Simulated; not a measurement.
Species: C4H11BO2, charge 0, multiplicity 1. SMILES: CCB(OC)OC
Geometry from a B3LYP-D3(BJ)/def2-TZVP optimisation:
```xyz
18

C      0.8405     2.6236    -0.0699
C     -0.2267     1.7288     0.5634
B     -0.1774     0.1998     0.1706
O     -1.2598    -0.5491     0.5478
C     -1.4070    -1.9584     0.5458
O      0.9307    -0.2420    -0.4960
C      1.1629    -1.5009    -1.1041
H      0.7663     2.6171    -1.1593
H      1.8447     2.2793     0.1821
H      0.7474     3.6596     0.2631
H     -0.1608     1.7879     1.6573
H     -1.2289     2.1062     0.3327
H     -1.6511    -2.3324    -0.4508
H     -2.2323    -2.1997     1.2153
H     -0.5102    -2.4644     0.9073
H      1.9896    -1.3756    -1.8028
H      0.2915    -1.8533    -1.6582
H      1.4458    -2.2535    -0.3654
```


Quantity: enthalpy of formation at 298 K (from the atomisation energy, B3LYP-D3(BJ)/def2-TZVP harmonic zero-point and thermal terms from the program, and the atoms' enthalpies of formation in the G2/97 table, which holds older values for B and Si; no spin-orbit terms, and no core term in the frozen-core levels), in eV. Cores are frozen in the correlated levels unless marked. Open shells are spin-unrestricted. No spin-orbit coupling. Non-relativistic. The coupled-cluster limit lacks core correlation, which all-electron functionals hold. CBS(X,Y): correlation extrapolated as X^-3; Hartree-Fock from the larger set. The bracket is a focal-point correction in the basis named.

```csv
level,program,enthalpy of formation at 298 K (eV),minus last row
HF/cc-pVDZ,unnamed code,13.49,19.95
SVWN5/def2-TZVPD,unnamed code,-17.15,-10.69
PBE-D4/def2-TZVPD,unnamed code + dftd4,-7.92,-1.46
BHLYP-D3(BJ)/def2-TZVPD,unnamed code + dftd3,-4.60,1.86
"RI-MP2/CBS(aug-cc-pVTZ,aug-cc-pVQZ)",unnamed code,-7.61,-1.15
CCSD/cc-pVTZ,unnamed code,-3.82,2.64
"RI-MP2/CBS(aug-cc-pVTZ,aug-cc-pVQZ)+[CCSD(T)-MP2]/aug-cc-pVTZ",unnamed code,-6.46,0.00
```
